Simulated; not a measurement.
Wavefunction ladder for CH$_{2}$FNO, SMILES `N=C(O)F`

Cartesian coordinates in Å:
```
N 0.2021 -0.8300 -0.6396
C 0.1404 0.1479 0.1346
O -0.9686 0.7692 0.5012
F 1.1685 0.7384 0.7269
H 1.1551 -1.1447 -0.7794
H -1.6975 0.3191 0.0563
```

Charge 0, multiplicity 1. The geometry is a stationary point of PBE0-D4/def2-TZVP. It is one conformer, not always the lowest. Frozen core, restricted reference, the Gaussian-basis code of the program. CBS rows extrapolate triple and quadruple zeta; past MP2 they add the triple-zeta difference.

```
     basis     HF (Eh)  MP2 corr.
  def2-SVP  -267.56997   -0.65638
def2-TZVPP  -267.89979   -0.83926
def2-QZVPP  -267.91165   -0.90744
```

(1) Estimate the CCSD correlation energy and the (T) correction in each basis where they were run (hartree).

## Answers

(1) 
| basis | CCSD corr. | (T) |
| --- | --- | --- |
| def2-SVP | -0.67261 | -0.01810 |
| def2-TZVPP | -0.84649 | -0.03279 |
| CBS(def2) | -0.96519 | as TZ |

Wall-clock times of runs on this molecule (6 atoms): PBE0-D4/def2-SVP single point, 0.55 s; PBE0-D4/def2-TZVP vibrational analysis, 36 s. They ran on 2 threads of Arm Neoverse V2. The hosts were shared with other jobs. The program was a development build.
